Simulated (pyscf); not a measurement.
H₂N–AlH₂ + NH₃ → H₂N–AlH–NH₂ + H₂, a four-centre exchange (singlet surface; Al–H, H–N broken, Al–N, H–H formed). PySCF, gas phase, ωB97X-D3(BJ)/def2-SVP geometries. Energies in kJ/mol from the separated reactants.

Small-basis levels: PySCF, no dispersion term, spherical d functions. 

Task: In single points HF/STO-3G puts the saddle at 99.8 kJ/mol and the reaction energy at -74.7 kJ/mol. Should these be trusted to within a few kcal/mol? Compare with ωB97M-D3(BJ)/def2-TZVP.

Result: ωB97M-D3(BJ)/def2-TZVP gives ΔE‡ = 29.7 kJ/mol and ΔE = -65.6 kJ/mol. HF/STO-3G lies 70.1 kJ/mol over it in the barrier and 9.1 kJ/mol under it in the reaction energy, so on this step it does not hold to within 12.6 kJ/mol. ωB97M-D3(BJ)/def2-TZVP has limits of its own. On the reactant side the descent ends in an adduct with a Al–N contact, 108.1 kJ/mol under the separated species and 132.4 kJ/mol under the saddle at ωB97X-D3(BJ)/def2-TZVP. What is counted as formed (Al–N) is already present as a longer contact in the reactant adduct; forming that adduct is a step of its own. At the saddle there is also a short Al–H contact that neither side keeps. The same reactants can also swap a hydrogen between the two nitrogens, which only gives H₂N–AlH₂ + NH₃ back. This is the saddle that the search found; another between the same sides may lie lower.
